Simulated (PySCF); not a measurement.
## How the method moves the HOMO and LUMO of `F/C=C/C1CC1`

Species: C5H7F.
Structure used (PBE0-D3(BJ)/def2-SVP), in Å, numbered top down from 1:
```xyz
13
C5H7F angstrom
F      3.003    1.027    0.367
C      1.698    0.754    0.335
C      1.221   -0.344   -0.245
C     -0.209   -0.729   -0.340
C     -1.284    0.284   -0.654
C     -1.218   -0.327    0.706
H      1.101    1.527    0.831
H      1.954   -1.019   -0.697
H     -0.359   -1.719   -0.779
H     -0.957    1.321   -0.774
H     -2.096   -0.012   -1.324
H     -1.980   -1.057    0.989
H     -0.856    0.285    1.537
```

Basis pcSseg-1 throughout (PySCF), one geometry. Geometry: PBE0-D3(BJ)/def2-SVP, one conformer, isolated molecule.

Q: How do the orbital energies, the gap and the dipole change with the method?

A: 
```tsv
method	kind	HOMO (eV)	LUMO (eV)	gap (eV)	μ (D)	SCF cycles
BLYP	GGA	-5.43	-0.54	4.89	1.68	14
OPBE	GGA	-5.53	-0.53	5.00	1.63	15
B97-D	GGA	-5.54	-0.58	4.96	1.73	14
PBE	GGA	-5.58	-0.67	4.91	1.67	14
KT3	GGA	-5.61	-0.61	5.00	1.67	14
KT2	GGA	-5.61	-0.66	4.95	1.72	14
BP86	GGA	-5.68	-0.77	4.91	1.71	15
LDA	LDA	-5.77	-0.93	4.85	1.76	14
B97-2	global hybrid	-6.53	0.26	6.79	1.84	14
B3LYP	global hybrid	-6.56	0.08	6.64	1.83	14
PBE0	global hybrid	-6.78	0.31	7.09	1.84	14
mPW1PW91	global hybrid	-6.81	0.29	7.10	1.86	14
BHandHLYP	global hybrid	-7.83	1.42	9.25	1.99	12
CAM-B3LYP	range-separated hybrid	-8.10	1.47	9.57	1.87	12
wB97X-D	range-separated hybrid	-8.63	2.12	10.75	1.89	12
HF	Hartree–Fock	-9.34	4.21	13.55	2.15	11
LC-wPBE	range-separated hybrid	-9.45	2.63	12.08	1.84	13
```

The HOMO spans 4.01 eV, from BLYP down to LC-wPBE, and the gap runs from 4.85 eV (LDA) to 13.55 eV (HF). Over the methods BLYP (0 %), OPBE (0 %), B97-D (0 %), PBE (0 %), KT3 (0 %), KT2 (0 %), BP86 (0 %), LDA (0 %), B97-2 (21 %), B3LYP (20 %), PBE0 (25 %), mPW1PW91 (25 %), BHandHLYP (50 %), HF (100 %), a straight line through the gap against the share of exact exchange rises by 0.86 eV for each 10 % (correlation coefficient 1.000). The dipole ranges from 1.63 D (OPBE) to 2.15 D (HF). This basis has no diffuse functions.

Run times: 17 timed runs behind this (inputs of 13 atoms) took 5.2 to 20 s of wall time each (median 15 s), on one thread of Arm Neoverse V1. Among them: HF/pcSseg-1 NMR shielding, 5.2 s; PBE0/pcSseg-1 NMR shielding, 11 s; wB97X-D/pcSseg-1 NMR shielding, 14 s; PBE/pcSseg-1 NMR shielding, 17 s; KT2/pcSseg-1 NMR shielding, 17 s; LC-wPBE/pcSseg-1 NMR shielding, 20 s. The times give a sense of scale, and aren't a controlled comparison. The hosts were shared, so the times are rough.
